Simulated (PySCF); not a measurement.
Gas-phase reaction: 2 AlH(CH₃)₂ = Al₂H₆ + C₄H₈ (1-butene)

Computed with PySCF and rigid-rotor harmonic-oscillator thermochemistry at 1 bar. † marks an energy on the PBE0/def2-TZVP geometry and frequencies; other levels use their own. MP2 and CCSD(T) freeze the core. 6-31G* has spherical d functions here. All species are closed-shell singlets. B3LYP is the form with VWN-RPA correlation. AlH(CH₃)₂, Al₂H₆: computed as isolated molecules; such fragments, hydroxides, amides, oligomers or adducts are transient or little studied in the gas. MP2 isn't extrapolated to the basis-set limit. CCSD(T) isn't extrapolated to the basis-set limit.

| level | ΔH°(298 K), kJ |
|---|---|
| B3LYP/def2-TZVP† | … |
| CCSD(T)/def2-SVP† | 68 |
| HF/6-31G* | … |
| HF/def2-TZVP† | 93 |
| M06-2X/def2-TZVP† | … |
| MP2/def2-TZVPP† | 120 |
| PBE0/def2-QZVP† | … |
| ωB97X-V/def2-TZVP† | 108 |

Question: Fill in the missing entries.

Answer: 
- B3LYP/def2-TZVP†, ΔH°(298 K), kJ: 113
- HF/6-31G*, ΔH°(298 K), kJ: 94
- M06-2X/def2-TZVP†, ΔH°(298 K), kJ: 128
- PBE0/def2-QZVP†, ΔH°(298 K), kJ: 120
